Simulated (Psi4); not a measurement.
# UDSD-PBEP86/cc-pVDZ (density fitting for correlation) run of C4H2N (SMILES [CH2]C#CC#N)

What is the vertical ionisation energy of C4H2N at UDSD-PBEP86/cc-pVDZ (density fitting for correlation)? 

The results are computed with Psi4 1.11.

1 further run of the same task is left out (set aside as unsound or not needed). Runs told in other sessions of the task aren't counted.

## Step 1: Starting point

C4H2N has 7 atoms, charge 0, and is taken as a doublet. As SMILES, `[CH2]C#CC#N`. Geometry: relaxed at PBE0-D4/def2-TZVP.

Bond lengths: C1–C2 1.347 Å, C2–C3 1.232 Å, C3–C4 1.352 Å, C4–N5 1.161 Å, C1–H6 1.083 Å, C1–H7 1.083 Å. Angles: C1–C2–C3 180.0°, C2–C3–C4 180.0°, C3–C4–N5 180.0°, C2–C1–H6 120.7°, C2–C1–H7 120.7°, H6–C1–H7 118.7°.

## Step 2: The energy at UDSD-PBEP86/cc-pVDZ (density fitting for correlation)

The input, input.in:

```
memory 2200 mb

molecule {
  0 2
  C     -0.701580     1.011680     1.160530
  C     -0.142800     0.206020     0.236250
  C      0.367910    -0.530380    -0.608550
  C      0.928280    -1.338610    -1.535550
  N      1.409810    -2.033040    -2.332040
  H     -1.626620     0.732290     1.650610
  H     -0.235000     1.952040     1.428770
  units angstrom
  symmetry c1
}

set {
  reference            uks
  puream               true
  e_convergence        1e-09
  d_convergence        1e-08
  scf_type             pk
  dft_radial_points    99
  dft_spherical_points 590
  num_frozen_docc      5
  maxiter              100
}

e_tot, wfn = energy('dsd-pbep86/cc-pVDZ', return_wfn=True)
```

Run with:

```
psi4 input.in input.out -n 1
```

input.out:

```text
[...]
  Running in c1 symmetry.
[...]
  Nuclear repulsion =  115.365742552102574
[...]
  Multiplicity = 2
[...]
  Nalpha       = 17
  Nbeta        = 16
[...]
    Number of basis functions: 80
[...]
   @UKS iter   1:  -207.38875788176097   -1.02794e+00   4.66182e-03 DIIS/ADIIS
[...]
   @UKS iter  24:  -207.48700002172859   -4.71800e-12   7.86951e-09 DIIS
[...]
   @S^2 Observed:                9.883379642E-01
[...]
    Orbital Energies [Eh]
    ---------------------
    Alpha Occupied:
       1A    -15.173360     2A    -10.935752     3A    -10.930860
       4A    -10.930623     5A    -10.923648     6A     -1.150770
       7A     -1.030885     8A     -0.948958     9A     -0.801574
      10A     -0.638953    11A     -0.595846    12A     -0.527030
      13A     -0.526085    14A     -0.500721    15A     -0.452118
      16A     -0.381052    17A     -0.339727
    Alpha Virtual:
      18A      0.041094    19A      0.082757    20A      0.137437
      21A      0.190934    22A      0.268497    23A      0.285986
      24A      0.291625    25A      0.321152    26A      0.396232
[...]
  @UKS Final Energy:  -207.48700002172859
   => Energetics <=
    Nuclear Repulsion Energy =            115.3657425521025743
    One-Electron Energy =                -506.7665545908959075
    Two-Electron Energy =                 192.2331132217816219
    DFT Exchange-Correlation Energy =      -8.3193012047168828
    Empirical Dispersion Energy =           0.0000000000000000
    VV10 Nonlocal Energy =                  0.0000000000000000
    Total Energy =                       -207.4870000217285906
  UHF NO Occupations:
  HONO-2 :   15  A 1.9656247
  HONO-1 :   16  A 1.9398808
[...]
 Multipole Moments:
 ------------------------------------------------------------------------------------
     Multipole            Electronic (a.u.)      Nuclear  (a.u.)        Total (a.u.)
 ------------------------------------------------------------------------------------
 L = 1.  Multiply by 2.5417464519 to convert [e a0] to [Debye]
 Dipole X            :          1.6984070           -2.4302708           -0.7318639
 Dipole Y            :         -2.4489359            3.5042977            1.0553618
 Dipole Z            :         -2.8094064            4.0200021            1.2105957
 Magnitude           :                                                    1.7649235
[...]
```

It took 33 s on 1 thread of Intel Xeon Platinum 8488C (Sapphire Rapids), shared host; peak memory 1.1 GiB.

## Step 3: The singlet cation

The input, run.py:

```python
import psi4

psi4.set_memory('2200 MB')
psi4.set_num_threads(1)
psi4.core.set_output_file('c4h2n.out', False)

geom = psi4.geometry("""
1 1
C     -0.701580     1.011680     1.160530
C     -0.142800     0.206020     0.236250
C      0.367910    -0.530380    -0.608550
C      0.928280    -1.338610    -1.535550
N      1.409810    -2.033040    -2.332040
H     -1.626620     0.732290     1.650610
H     -0.235000     1.952040     1.428770
symmetry c1
no_reorient
no_com
""")

options = {'basis': 'cc-pVDZ', 'puream': True, 'e_convergence': 1e-09, 'd_convergence': 1e-08, 'scf_type': 'pk', 'dft_radial_points': 99, 'dft_spherical_points': 590, 'num_frozen_docc': 5}
psi4.set_options(options)

result, w = psi4.energy("DSD-PBEP86", molecule=geom, return_wfn=True)
print(f'total energy {result:.8f} hartree = {result * 27.211386:.5f} eV')
```

Run with:

```
python run.py
```

c4h2n.out:

```text
[...]
  Running in c1 symmetry.
[...]
  Nuclear repulsion =  115.365742552102560
[...]
  Multiplicity = 1
[...]
  Nalpha       = 16
  Nbeta        = 16
[...]
    Number of basis functions: 80
[...]
   @RKS iter   1:  -207.07917601117703   -7.18359e-01   3.96364e-03 ADIIS/DIIS
[...]
   @RKS iter  14:  -207.14791614683071   -1.11982e-11   7.75186e-09 DIIS
[...]
    Orbital Energies [Eh]
    ---------------------
    Doubly Occupied:
       1A    -15.414762     2A    -11.237925     3A    -11.228307
       4A    -11.181376     5A    -11.154943     6A     -1.365050
       7A     -1.286442     8A     -1.186548     9A     -1.058985
      10A     -0.903921    11A     -0.858048    12A     -0.732288
      13A     -0.727315    14A     -0.725526    15A     -0.639425
      16A     -0.611992
[...]
  @RKS Final Energy:  -207.14791614683071
   => Energetics <=
    Nuclear Repulsion Energy =            115.3657425521025601
    One-Electron Energy =                -498.5235250182278719
    Two-Electron Energy =                 184.2142451482586409
    DFT Exchange-Correlation Energy =      -8.2043788289640567
    Empirical Dispersion Energy =           0.0000000000000000
    VV10 Nonlocal Energy =                  0.0000000000000000
    Total Energy =                       -207.1479161468307097
[...]
 Multipole Moments:
 ------------------------------------------------------------------------------------
     Multipole            Electronic (a.u.)      Nuclear  (a.u.)        Total (a.u.)
 ------------------------------------------------------------------------------------
 L = 1.  Multiply by 2.5417464519 to convert [e a0] to [Debye]
 Dipole X            :        -20.8755271           20.2539145           -0.6216126
 Dipole Y            :         30.1015264          -29.2051315            0.8963949
 Dipole Z            :         34.5308259          -33.5026143            1.0282115
 Magnitude           :                                                    1.4990481
[...]
```

Standard output:

```text
total energy -207.48836624 hartree = -5646.04602 eV
```

Wall time 17 s (1 thread of Intel Xeon Platinum 8488C (Sapphire Rapids), shared host); peak memory 1.1 GiB.

## Step 4: Summary of results

At UDSD-PBEP86/cc-pVDZ (density fitting for correlation), 5 core orbitals frozen:

```
                                                               quantity          value
                                            doublet C4H2N: total energy  -207.81274 Eh
doublet C4H2N: HOMO energy (SCF part's orbitals) (highest over α and β)       -9.24 eV
 doublet C4H2N: LUMO energy (SCF part's orbitals) (lowest over α and β)       -0.77 eV
                                                    doublet C4H2N: ⟨S²⟩          0.988
                                           singlet cation: total energy  -207.48837 Eh
                      singlet cation: HOMO energy (SCF part's orbitals)      -16.65 eV
                      singlet cation: LUMO energy (SCF part's orbitals)       -9.11 eV
                    singlet cation: HOMO–LUMO gap (SCF part's orbitals)        7.55 eV
                     vertical ionisation energy (to the singlet cation)       8.827 eV
```

The vertical ionisation energy comes to 8.83 eV (204 kcal/mol). ⟨S²⟩ (doublet C4H2N) is 0.99 where a pure doublet has 0.75: the reference is spin-contaminated. With no_com the log's rotational constants are taken about the origin, not the centre of mass, so they aren't the molecule's.
